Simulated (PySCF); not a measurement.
## Ionisation and electron attachment of imidazole

System: imidazole, `c1c[nH]cn1` (C3H4N2). Optimised structure (Å), atoms numbered from 1:
```
C    -0.8045   -0.9310    0.0765
C    -0.8893    0.4112   -0.2081
N     0.4006    0.8729   -0.1301
C     1.1924   -0.1862    0.1915
N     0.4936   -1.2859    0.3227
H    -1.6150   -1.6573    0.1155
H    -1.7285    1.0577   -0.4517
H     0.7055    1.8247   -0.2832
H     2.2713   -0.0939    0.3166
```

Energies: ωB97X-D3(BJ)/ma-def2-TZVP (PySCF, density fitting, integration grid level 2) on PBE0-D3(BJ)/ma-def2-SVP structures. The prefix ma- adds one diffuse s and one diffuse p function on all atoms but H. Zero-point and thermal terms (298.15 K, 1 bar) come from unscaled PBE0-D3(BJ)/ma-def2-SVP harmonic frequencies, with soft modes damped to free rotors in the entropy.

Frontier levels of the parent: HOMO -9.00 eV, LUMO 0.87 eV.

Oxidation to the radical cation:
* Vertical ionisation energy (electronic): 8.94 eV
* Adiabatic ionisation energy (with zero-point energy): 8.70 eV
* Adiabatic, electronic part: 8.74 eV
* Vertical gap at the product's structure: 8.46 eV
* Inner reorganisation energy (four-point): 488 meV
* Relaxation of product / of parent: 206 / 281 meV
* ⟨S²⟩ of the product: 0.766
* Largest spin populations: C2 0.44, C4 0.43, C1 0.32, N5 -0.09
* Largest changes of atomic charge: C2 0.22, C1 0.18, C4 0.17, N5 0.10
* Distances that move most (Å): C1–C2 1.375 → 1.459; C1–N5 1.368 → 1.320; C2–N3 1.372 → 1.331; N3–C4 1.361 → 1.383

Reduction to the radical anion:
- Vertical electron affinity (electronic): -0.69 eV
- Adiabatic electron affinity (with zero-point energy): -0.66 eV
- Adiabatic, electronic part: -0.69 eV
- Vertical gap at the product's structure: -0.66 eV
- ⟨S²⟩ of the product: 0.750
- Largest spin populations: H (on N3) 0.49, N3 0.26, H (on C2) 0.08
- Largest changes of atomic charge: H (on N3) -0.46, N3 -0.21
- Distances that move most (Å): N3–H 1.011 → 1.027; N3–C4 1.361 → 1.346; C2–N3 1.372 → 1.358; C4–N5 1.310 → 1.319

Measured values (NIST Chemistry WebBook, evaluated or the median of agreeing entries): vertical ionisation energy 8.87 eV (computed 8.94, difference 0.07); adiabatic ionisation energy 8.81 eV (computed 8.70, difference -0.11).

Known limits: the gas-phase radical anion comes out unbound at this level, so its gas-phase values hang on the basis; a negative vertical affinity means that the electron isn't bound at that structure, so the value and what is derived from it hang on the basis.

Hardware: 1 thread of Intel Xeon 6975P-C, shared with other jobs. Command: `OMP_NUM_THREADS=1 python redox_run.py task.json out`. Structures, frequencies and single points: 9.4 min.
